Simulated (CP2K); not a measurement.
**GFN2-xTB run of C4H8 (cyclobutane)**

What is the vertical ionisation energy of C4H8 (cyclobutane) at GFN2-xTB? 

The results are computed with CP2K 2026.2.

9 further runs of the same task are left out: 5 that didn't finish, 4 set aside as unsound or not needed.

## (1) The molecule

C4H8 has 12 atoms, charge 0, and is taken as a singlet. As SMILES, `C1CCC1`. Geometry: relaxed at PBE0-D4/def2-TZVP.

Bond lengths: C1–C2 1.541 Å, C2–C3 1.541 Å, C1–C4 1.541 Å, C3–C4 1.541 Å, C1–H5 1.093 Å, C1–H6 1.091 Å, C2–H7 1.093 Å, C2–H8 1.091 Å, C3–H9 1.093 Å, C3–H10 1.091 Å, C4–H11 1.093 Å, C4–H12 1.091 Å. Some angles: C1–C2–C3 88.3°, C2–C1–C4 88.3°, C2–C3–C4 88.3°, C1–C4–C3 88.3°, C1–C2–H7 111.3°, C1–C2–H8 118.1°, C3–C2–H7 111.3°, C3–C2–H8 118.1°, C2–C1–H5 111.3°, C2–C1–H6 118.1°.

## (2) A single-point energy at GFN2-xTB

mol.inp

```
&GLOBAL
  PROJECT mol
  RUN_TYPE ENERGY
  PRINT_LEVEL MEDIUM
&END GLOBAL
&FORCE_EVAL
  METHOD QUICKSTEP
  &DFT
    CHARGE 0
    MULTIPLICITY 1
    # Quickstep
    &QS
      METHOD XTB
      EPS_DEFAULT 1.0E-10
      &XTB
        GFN_TYPE TBLITE
        &TBLITE
          METHOD GFN2
        &END TBLITE
        CHECK_ATOMIC_CHARGES F
      &END XTB
    &END QS
    &POISSON
      PERIODIC NONE
      POISSON_SOLVER ANALYTIC
    &END POISSON
    # self-consistent field
    &SCF
      SCF_GUESS ATOMIC
      EPS_SCF 1.0E-07
      MAX_SCF 150
      ADDED_MOS 2
      &DIAGONALIZATION
        ALGORITHM STANDARD
      &END DIAGONALIZATION
      &MIXING
        METHOD DIRECT_P_MIXING
        ALPHA 0.4
      &END MIXING
      &SMEAR ON
        METHOD FERMI_DIRAC
        ELECTRONIC_TEMPERATURE [K] 300
      &END SMEAR
    &END SCF
    &PRINT
      &MOMENTS
        PERIODIC F
        REFERENCE COM
        MAX_MOMENT 1
      &END MOMENTS
      &MO ON
        ENERGIES T
        OCCUPATION_NUMBERS T
        NDIGITS 6
        &EACH
          QS_SCF 0
        &END EACH
        ADD_LAST NUMERIC
      &END MO
      &HIRSHFELD OFF
      &END HIRSHFELD
    &END PRINT
  &END DFT
  &SUBSYS
    &CELL
      ABC [angstrom] 13.5 12.9 13.4
      PERIODIC NONE
    &END CELL
    &COORD
      C     -0.915600     0.295800    -0.476200
      C     -0.357100     0.346000     0.959200
      C      1.013600    -0.070500     0.391400
      C      0.284800    -0.589700    -0.863200
      H     -0.858100     1.274600    -0.958400
      H     -1.919500    -0.105500    -0.623800
      H     -0.786200    -0.444600     1.579500
      H     -0.423100     1.289100     1.504200
      H      1.628700     0.802300     0.160000
      H      1.615300    -0.776700     0.966000
      H      0.041300    -1.650700    -0.769700
      H      0.753100    -0.425300    -1.835000
    &END COORD
    &TOPOLOGY
      &CENTER_COORDINATES
      &END CENTER_COORDINATES
    &END TOPOLOGY
  &END SUBSYS
&END FORCE_EVAL
```

Started as:

```
$ OMP_NUM_THREADS=1 cp2k.psmp -i mol.inp > mol.out 2>&1
```

Standard output:

```text
CP2K| version string:                                       CP2K version 2026.2
[...]
 GLOBAL| Method name                                                        CP2K
[...]
 GLOBAL| Run type                                                         ENERGY
[...]
                             - Atoms:                                         12
[...]
                             - Spherical basis functions:                     24
[...]
 Number of electrons:                                                         24
[...]
  *** SCF run converged in     9 steps ***
[...]
  Fermi energy:                                                 0.01262675321247
[...]
 TB_DIPOLE| Moment [Debye]         -0.00005399       0.00000463      -0.00025395
 TB_DIPOLE| Derivative [a.u.]       0.00000000       0.00000000       0.00000000
[...]
 ENERGY| Total FORCE_EVAL ( QS ) energy [hartree]            -12.622491524248790
[...]
```

Run time: 0.26 s. Hardware: 1 thread of Arm Neoverse V1, shared host.

## (3) The doublet cation, same level

gas.inp

```
&GLOBAL
   PROJECT gas
   RUN_TYPE ENERGY
   PRINT_LEVEL MEDIUM
&END GLOBAL

&FORCE_EVAL
   METHOD QUICKSTEP
   &DFT
      CHARGE 1
      MULTIPLICITY 2
      UKS T
      &QS
         METHOD XTB
         EPS_DEFAULT 1.0E-10
         &XTB
            GFN_TYPE TBLITE
            &TBLITE
               METHOD GFN2
            &END TBLITE
            CHECK_ATOMIC_CHARGES F
         &END XTB
      &END QS
      &POISSON
         PERIODIC NONE
         POISSON_SOLVER ANALYTIC
      &END POISSON
      &SCF
         SCF_GUESS ATOMIC
         EPS_SCF 1.0E-07
         MAX_SCF 150
         ADDED_MOS 2
         &DIAGONALIZATION
            ALGORITHM STANDARD
         &END DIAGONALIZATION
         &MIXING
            METHOD DIRECT_P_MIXING
            ALPHA 0.4
         &END MIXING
         &SMEAR ON
            METHOD FERMI_DIRAC
            ELECTRONIC_TEMPERATURE [K] 300
            FIXED_MAGNETIC_MOMENT 1.0
         &END SMEAR
      &END SCF
      &PRINT
         &MOMENTS
            PERIODIC F
            REFERENCE COM
            MAX_MOMENT 1
         &END MOMENTS
         &MO ON
            ENERGIES T
            OCCUPATION_NUMBERS T
            NDIGITS 6
            &EACH
               QS_SCF 0
            &END EACH
            ADD_LAST NUMERIC
         &END MO
         &HIRSHFELD OFF
         &END HIRSHFELD
      &END PRINT
   &END DFT
   &SUBSYS
      &CELL
         ABC [angstrom] 13.5 12.9 13.4
         PERIODIC NONE
      &END CELL
      &COORD
         C     -0.915600     0.295800    -0.476200
         C     -0.357100     0.346000     0.959200
         C      1.013600    -0.070500     0.391400
         C      0.284800    -0.589700    -0.863200
         H     -0.858100     1.274600    -0.958400
         H     -1.919500    -0.105500    -0.623800
         H     -0.786200    -0.444600     1.579500
         H     -0.423100     1.289100     1.504200
         H      1.628700     0.802300     0.160000
         H      1.615300    -0.776700     0.966000
         H      0.041300    -1.650700    -0.769700
         H      0.753100    -0.425300    -1.835000
      &END COORD
      &TOPOLOGY
         &CENTER_COORDINATES
         &END CENTER_COORDINATES
      &END TOPOLOGY
   &END SUBSYS
&END FORCE_EVAL
```

Started as:

```
$ OMP_NUM_THREADS=1 cp2k.psmp gas.inp > gas.out
```

Standard output:

```text
CP2K| version string:                                       CP2K version 2026.2
[...]
 GLOBAL| Method name                                                        CP2K
[...]
 GLOBAL| Run type                                                         ENERGY
[...]
                             - Atoms:                                         12
[...]
                             - Spherical basis functions:                     24
[...]
 Number of electrons:                                                         12
[...]
  *** SCF run converged in    11 steps ***
[...]
  Fermi energy:                                                -0.42459342317645
[...]
 TB_DIPOLE| Moment [Debye]          0.00029947      -0.00003207       0.00042248
 TB_DIPOLE| Derivative [a.u.]       0.00000000       0.00000000       0.00000000
[...]
 ENERGY| Total FORCE_EVAL ( QS ) energy [hartree]            -12.103539068219545
[...]
```

It took 0.28 s on 1 thread of Arm Neoverse V1, shared host.

## (4) What came out

At GFN2-xTB:

| quantity | value |
| --- | --- |
| singlet C4H8: total energy | -12.62249 Eh |
| singlet C4H8: dipole moment (from atomic charges alone) | 0.00 D |
| singlet C4H8: HOMO energy | -11.31 eV |
| singlet C4H8: LUMO energy | 1.26 eV |
| singlet C4H8: HOMO–LUMO gap | 12.56 eV |
| doublet cation: total energy | -12.10354 Eh |
| doublet cation: HOMO energy (highest over α and β) | -17.21 eV |
| doublet cation: LUMO energy (lowest over α and β) | -16.97 eV |
| vertical ionisation energy (to the doublet cation) | 14.121 eV |

In words: Removing an electron at fixed nuclei costs 14.12 eV (1363 kJ/mol). No empirical shift is applied, and without it xTB methods put this difference several eV too high.
